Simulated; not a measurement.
Species: S, charge 0, multiplicity 3.

Basis-set convergence of Hartree-Fock and MP2 correlation energies (hartree) with the program. Cores are frozen in the correlated levels unless marked. UHF or UKS for open shells. Spin-orbit coupling is left out. Non-relativistic.

```
basis        functions       E(HF)  E(corr, MP2)
-----------  ---------  ----------  ------------
def2-SVPD           27  -397.37146      -0.08980
def2-TZVPPD         51  -397.50235      -0.11720
def2-QZVPPD         79  -397.51303      -0.12826
```

Extrapolating the two largest sets (X = 3 and 4) as X^-3: E(corr) = (64·(-0.12826) - 27·(-0.11720))/37 = -0.1363 Eh, an estimate of the basis-set limit. The largest set recovers 94.1 % of it, the smallest 65.9 %.
